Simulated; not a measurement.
**Isomers**

Structures of C₂H₂OS, closed shell, relaxed at PBE0-D4/def2-TZVP (vibrations not checked; lower isomers may exist, and structures with a doubtful reference or unclear bonds are left out). Program: an electronic-structure code. Basis: def2-TZVPP. Cores are frozen in the correlated methods. B3LYP uses VWN-RPA correlation.

Question: Rank them by CCSD(T) energy, lowest first, and give each one's height above the lowest. Links in brackets join atoms within 1.22 times the sum of their covalent radii (1.1 for two metals). (Judge from chemistry; the value comes from the calculation.)
A.
C₂H₂OS ([CH2][C][S][O])
```
6
angstrom
C 1.6612 -0.0157 0.0046
C 0.4179 -0.3791 0.1231
S -1.0288 -0.9836 0.3301
O -2.1503 -0.1011 -0.0245
H 2.2145 -0.1839 -0.9165
H 2.1866 0.4778 0.8189
```
B.
C₂H₂OS ([CH][C][SH][O])
```
6
angstrom
C 1.7295 -0.0861 -0.3647
C 0.6826 -0.3398 0.1707
S -0.8383 -0.4607 0.9808
O -1.9498 -0.2718 0.0399
H 2.6583 0.1133 -0.8477
H -0.6384 -1.8140 1.1537
```
C.
C₂H₂OS (S=C1CO1)
```
6
angstrom
S -2.0871 -0.8814 -0.4468
C -0.5921 -0.4561 -0.1101
C 0.4929 0.4713 0.0843
O 0.5626 -1.0019 0.2202
H 1.0344 0.8619 -0.7706
H 0.5893 1.0063 1.0231
```
D.
C₂H₂OS (C#COS)
```
6
angstrom
C 1.4937 0.6090 -0.1461
C 0.5969 -0.1105 0.1906
O -0.3428 -0.8975 0.6167
S -1.7364 -0.9822 -0.3440
H 2.2964 1.2376 -0.4456
H -2.3078 0.1436 0.1284
```

Answer: The calculation gives: C (0.00 kcal/mol), A (18.10 kcal/mol), D (38.24 kcal/mol), B (40.25 kcal/mol). Heights count from the lowest.

Question: Do PBE-D4, r2SCAN-D4, PBE0-D4, B3LYP-D4, wB97M-V, HF, MP2 give the same order? (Judge from chemistry; the calculation decides.)

Answer: By the calculation: Lowest first: PBE-D4 C < A < B < D; r2SCAN-D4 C < A < B < D; MP2 C < A < B < D. The others agree with CCSD(T).

T1 diagnostic: at most 0.022. The restricted Hartree–Fock reference is unstable towards an unrestricted one at one or more of these structures.

For scale, one of the runs: CCSD(T)/def2-TZVPP, 163 basis functions, launched by `dft run in.yaml --threads 2 --pin off --events-out ev --progress --plain --max-ram 4352MiB`. Time: 34 s of wall clock on 2 CPU threads of an Arm Neoverse V1; the host was shared. Peak host memory: 1.3 GiB.
